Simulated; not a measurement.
The gradient vanishes at this geometry of [C2H3]+.

```xyz
5

C      0.7592    -0.1169     0.0277
C     -0.4892     0.0761    -0.0178
H      1.8301    -0.2832     0.0666
H     -0.9090     1.0949     0.0177
H     -1.1910    -0.7708    -0.0943
```
Charge +1, spin multiplicity 1.

### Question
A frequency calculation with frozen-core CCSD(T)/def2-TZVP, restricted follows. What does it show?

### Answer
Minimum. Modes (cm⁻¹): 217, 640, 822, 1084, 1172, 1730, 3000, 3065, 3279. No other multiplicity that converged ends lower. The T1 diagnostic is 0.026, a warning sign for a single-reference method.
